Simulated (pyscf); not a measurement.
:C=CH₂ (SMILES [C]=C) [singlet] + SiH₄ (SMILES [SiH4]) -> H₂C=CH–SiH₃ (SMILES C=C[SiH3]) (insertion; singlet surface; H–Si broken, C–Si, C–H formed). Structures and frequencies: ωB97X-D3(BJ)/def2-SVP in PySCF. MP2 and CC: frozen core, UHF for open shells. ΔMP2 is the change of the MP2 total energy from the triple- to the quadruple-zeta basis. Energies in kJ/mol from the separated reactants.

```
level                             barrier  reaction energy
--------------------------------  -------  ---------------
ωB97X-D3(BJ)/def2-TZVP                1.7           -379.7
B3LYP-D3(BJ)/def2-TZVP               -9.7           -370.6
ωB97M-D3(BJ)/def2-TZVP                6.3           -363.5
MP2/def2-QZVPP                       -9.2           -402.6
CCSD/def2-TZVPP                         …           -361.5
CCSD(T)/def2-TZVPP                    3.5           -367.9
CCSD(T)/def2-TZVPP + ΔMP2(QZVPP)        …                …
```

### Question
Fill in the missing entries.

### Answer

- CCSD/def2-TZVPP, barrier: 15.7
- CCSD(T)/def2-TZVPP + ΔMP2(QZVPP), barrier: 1.2
- CCSD(T)/def2-TZVPP + ΔMP2(QZVPP), reaction energy: -371.6

Of the functionals in the table, ωB97X-D3(BJ) is closest to CCSD(T)/def2-TZVPP + ΔMP2(QZVPP) in the barrier (0.5 kJ/mol apart) and B3LYP-D3(BJ) least close (10.9 kJ/mol); that level has limits of its own. On the product side the descent stops at H₂C=CH–SiH₃ short of its relaxed form (the threefold SiH₃ rotor has only one distinct minimum), 6.3 kJ/mol over the lowest minimum found and 375.1 kJ/mol under the saddle at ωB97X-D3(BJ). At B3LYP-D3(BJ), MP2 this geometry lies under the reactants; that is no barrier but a single point on another level's saddle; whether such a level has a saddle of its own, and where, was not searched. :C=CH₂ [singlet] lies 173.3 kJ/mol over its isomer HC≡CH (electronic energy, ωB97M-D3(BJ)). This is the saddle that the search found; another between the same sides may lie lower. The CCSD(T) − MP2 part came from the unnamed code, without density fitting, on the same reference.
